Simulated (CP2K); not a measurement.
**BNH3 (SMILES B[NH]) at GFN2-xTB**

Aim: the vertical ionisation energy of BNH3 at GFN2-xTB, from 2 runs. 

The results are computed with CP2K 2026.2.

3 further runs of the same task are left out: 3 set aside as unsound or not needed.

### 1 The system as given

BNH3 has 5 atoms, charge 0, and is taken as a doublet. As SMILES, `B[NH]`. Geometry: relaxed at PBE0-D4/def2-TZVP.

Bond lengths: B1–N2 1.329 Å, B1–H3 1.210 Å, B1–H4 1.204 Å, N2–H5 0.999 Å. Angles: B1–N2–H5 163.9°, N2–B1–H3 118.8°, N2–B1–H4 121.2°, H3–B1–H4 119.9°.

### 2 The energy at GFN2-xTB

calc.inp

```
&GLOBAL
 PROJECT calc
 RUN_TYPE ENERGY
 PRINT_LEVEL MEDIUM
&END
&FORCE_EVAL
 METHOD Quickstep
 &DFT
  CHARGE 0
  MULTIPLICITY 2
  UKS T
  ! Quickstep
  &QS
   METHOD XTB
   EPS_DEFAULT 1.0E-10
   &XTB
    GFN_TYPE TBLITE
    &TBLITE
     METHOD GFN2
    &END
    CHECK_ATOMIC_CHARGES F
   &END
  &END
  ! isolated system
  &POISSON
   PERIODIC NONE
   POISSON_SOLVER ANALYTIC
  &END
  ! SCF settings
  &SCF
   SCF_GUESS ATOMIC
   EPS_SCF 1.0E-07
   MAX_SCF 150
   ADDED_MOS 8
   &DIAGONALIZATION
    ALGORITHM STANDARD
   &END
   &MIXING
    METHOD DIRECT_P_MIXING
    ALPHA 0.4
   &END
   &SMEAR ON
    METHOD FERMI_DIRAC
    ELECTRONIC_TEMPERATURE [K] 300
    FIXED_MAGNETIC_MOMENT 1.0
   &END
  &END
  ! extra output
  &PRINT
   &MOMENTS
    PERIODIC F
    REFERENCE COM
    MAX_MOMENT 1
   &END
   &MO ON
    ENERGIES T
    OCCUPATION_NUMBERS T
    NDIGITS 6
    &EACH
     QS_SCF 0
    &END
    ADD_LAST NUMERIC
   &END
   &HIRSHFELD OFF
   &END
  &END
 &END
 ! structure
 &SUBSYS
  &CELL
   ABC [angstrom] 14.2 14.4 13.9
   PERIODIC NONE
  &END
  &COORD
   B     -0.310800    -0.370100    -0.091600
   N      0.531200     0.655200    -0.019800
   H     -0.414800    -1.107400     0.862500
   H     -0.964100    -0.573100    -1.081900
   H      1.208400     1.321700     0.289300
  &END
  &TOPOLOGY
   &CENTER_COORDINATES
   &END
  &END
 &END
&END
```

Launch:

```sh
OMP_NUM_THREADS=1 cp2k.psmp -i calc.inp -o calc.out
```

The program printed:

```text
CP2K| version string:                                       CP2K version 2026.2
[...]
 GLOBAL| Method name                                                        CP2K
[...]
 GLOBAL| Run type                                                         ENERGY
[...]
 *** WARNING in qs_environment.F:2191 :: More ADDED_MOs requested for beta ***
 *** spin than available.                                                  ***
[...]
                             - Atoms:                                          5
[...]
                             - Spherical basis functions:                     11
[...]
 Number of electrons:                                                          6
[...]
  *** SCF run converged in    17 steps ***
[...]
  Fermi energy:                                                -0.28119926524887
[...]
 TB_DIPOLE| Moment [Debye]          0.10845458      -0.02690378       0.26158455
 TB_DIPOLE| Derivative [a.u.]       0.00000000       0.00000000       0.00000000
[...]
 ENERGY| Total FORCE_EVAL ( QS ) energy [hartree]             -5.626752921415982
[...]
```

Run time: 1.2 s. Hardware: 1 thread of Intel Xeon at 2.70GHz, shared host; peak memory 0.19 GiB.

### 3 The singlet cation, same level

mol.inp

```
&GLOBAL
   PROJECT_NAME mol
   RUN_TYPE ENERGY
   PRINT_LEVEL MEDIUM
&END

&FORCE_EVAL
   METHOD QS
   &DFT
      CHARGE 1
      MULTIPLICITY 1
      &QS
         METHOD XTB
         EPS_DEFAULT 1.0E-10
         &XTB
            GFN_TYPE TBLITE
            &TBLITE
               METHOD GFN2
            &END
            CHECK_ATOMIC_CHARGES F
         &END
      &END
      &POISSON
         PERIODIC NONE
         POISSON_SOLVER ANALYTIC
      &END
      ! self-consistent field
      &SCF
         SCF_GUESS ATOMIC
         EPS_SCF 1.0E-07
         MAX_SCF 150
         ADDED_MOS 8
         &DIAGONALIZATION
            ALGORITHM STANDARD
         &END
         &MIXING
            METHOD DIRECT_P_MIXING
            ALPHA 0.4
         &END
         &SMEAR ON
            METHOD FERMI_DIRAC
            ELECTRONIC_TEMPERATURE [K] 300
         &END
      &END
      ! extra output
      &PRINT
         &MOMENTS
            PERIODIC F
            REFERENCE COM
            MAX_MOMENT 1
         &END
         &MO ON
            ENERGIES T
            OCCUPATION_NUMBERS T
            NDIGITS 6
            &EACH
               QS_SCF 0
            &END
            ADD_LAST NUMERIC
         &END
         &HIRSHFELD OFF
         &END
      &END
   &END
   &SUBSYS
      &CELL
         ABC [angstrom] 14.2 14.4 13.9
         PERIODIC NONE
      &END
      &COORD
         B     -0.310800    -0.370100    -0.091600
         N      0.531200     0.655200    -0.019800
         H     -0.414800    -1.107400     0.862500
         H     -0.964100    -0.573100    -1.081900
         H      1.208400     1.321700     0.289300
      &END
      &TOPOLOGY
         &CENTER_COORDINATES
         &END
      &END
   &END
&END
```

Launch:

```sh
OMP_NUM_THREADS=1 cp2k.psmp -i mol.inp > mol.out 2>&1
```

The program printed:

```text
CP2K| version string:                                       CP2K version 2026.2
[...]
 GLOBAL| Method name                                                        CP2K
[...]
 GLOBAL| Run type                                                         ENERGY
[...]
                             - Atoms:                                          5
[...]
                             - Spherical basis functions:                     11
[...]
 Number of electrons:                                                         10
[...]
  *** SCF run converged in    18 steps ***
[...]
  Fermi energy:                                                -0.67316427836153
[...]
 TB_DIPOLE| Moment [Debye]         -1.30561822      -1.87896530       0.34679232
 TB_DIPOLE| Derivative [a.u.]       0.00000000       0.00000000       0.00000000
[...]
 ENERGY| Total FORCE_EVAL ( QS ) energy [hartree]             -5.122102806191252
[...]
```

It took 1.1 s on 1 thread of Intel Xeon at 2.70GHz, shared host; peak memory 0.19 GiB.

### 4 Results

Level: GFN2-xTB.

```
                                               quantity         value
                             doublet BNH3: total energy   -5.62675 Eh
doublet BNH3: dipole moment (from atomic charges alone)        0.28 D
       doublet BNH3: HOMO energy (highest over α and β)     -10.05 eV
        doublet BNH3: LUMO energy (lowest over α and β)      -9.13 eV
                        doublet BNH3: dispersion energy  -2.58 kJ/mol
                           singlet cation: total energy   -5.12210 Eh
                            singlet cation: HOMO energy     -19.13 eV
                            singlet cation: LUMO energy     -17.50 eV
                          singlet cation: HOMO–LUMO gap       1.63 eV
                      singlet cation: dispersion energy  -1.43 kJ/mol
     vertical ionisation energy (to the singlet cation)     13.732 eV
```

In words: The vertical ionisation energy comes to 13.73 eV (1325 kJ/mol). Only the singlet of the ionised species was computed; a triplet could lie lower. xTB total energies overstate such differences by several eV unless an empirical shift is taken off; none is applied here. The dipole (doublet BNH3) comes from point charges on the atoms alone, without atomic dipoles, so it is partial.
